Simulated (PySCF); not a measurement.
Spectrum to structure. Method used: PySCF 2.14.0, density-fitted response routines, TDDFT CAM-B3LYP/def2-SVPD, vertical, gas phase, core orbitals frozen in the response. Geometries: PBE0-D3(BJ)/def2-SVP, one conformer each.

```json
{"state": "S1", "ν̃ (cm⁻¹)": "60390", "f": "0.0038", "main configurations (H = HOMO, L = LUMO)": "H-2→L+1 (64%), H-2→L (18%)"}
{"state": "S2", "ν̃ (cm⁻¹)": "61080", "f": "0.0058", "main configurations (H = HOMO, L = LUMO)": "H-3→L+1 (53%), H-3→L (15%)"}
{"state": "S3", "ν̃ (cm⁻¹)": "63350", "f": "0.0009", "main configurations (H = HOMO, L = LUMO)": "H→L (68%)"}
{"state": "S4", "ν̃ (cm⁻¹)": "64010", "f": "0.021", "main configurations (H = HOMO, L = LUMO)": "H-1→L (65%), H→L+1 (10%)"}
{"state": "S5", "ν̃ (cm⁻¹)": "66760", "f": "0.0059", "main configurations (H = HOMO, L = LUMO)": "H→L+3 (28%), H→L+1 (18%), H-1→L+1 (17%)"}
{"state": "S6", "ν̃ (cm⁻¹)": "67490", "f": "0.035", "main configurations (H = HOMO, L = LUMO)": "H→L+3 (29%), H-1→L+1 (17%), H→L+1 (12%)"}
```

Question: Which candidate is it?
A. `C1[C@H]2[C@@H]3[C@H]2[C@@H]2[C@H]1[C@H]32`
B. `ClC[C@@H]1CCOCO1`
C. `ClC[C@@H](C)OC(C)=O`
D. `C1=C[C@H]2C=C[C@@H]1C2`

Answer: B. Its S1, at 7.49 eV, is the highest among the candidates; the nearest of the others has S1 at 6.47 eV. S1 is HOMO-2→LUMO+1 (64%), HOMO-2→LUMO (18%). Löwdin shares by element: HOMO oxygen 62%, carbon 18% or more (atoms not listed hold the other 19%); LUMO carbon 20% or more, chlorine 13%, oxygen 8% or more (atoms not listed hold the other 59%). At the same level the other candidates give, for their lowest levels:
- `C1[C@H]2[C@@H]3[C@H]2[C@@H]2[C@H]1[C@H]32`: 6.47 eV (f 0.000); 6.80 eV (f 0.000); 7.18 eV (f 0.000); 7.38 eV (f 0.005); 7.70 eV (f 0.000); T1 6.27 eV; HOMO -7.81, LUMO 1.55 eV
- `C1=C[C@H]2C=C[C@@H]1C2`: 5.21 eV (f 0.000); 6.09 eV (f 0.027); 6.53 eV (f 0.017); 7.08 eV (f 0.182); 7.08 eV (f 0.038); T1 3.53 eV; HOMO -7.81, LUMO 0.75 eV
- `CC(=O)O[C@H](C)CCl`: 5.94 eV (f 0.001); 7.40 eV (f 0.003); 7.51 eV (f 0.007); 7.83 eV (f 0.015); 8.13 eV (f 0.131); HOMO -9.63, LUMO 1.08 eV
Triplets come from the Tamm–Dancoff approximation.

Timing: 4 timed runs behind this (TDDFT CAM-B3LYP/def2-SVPD; inputs of 15 to 17 atoms) took 86 s to 1.8 min of wall time each, on one thread (processor not recorded).
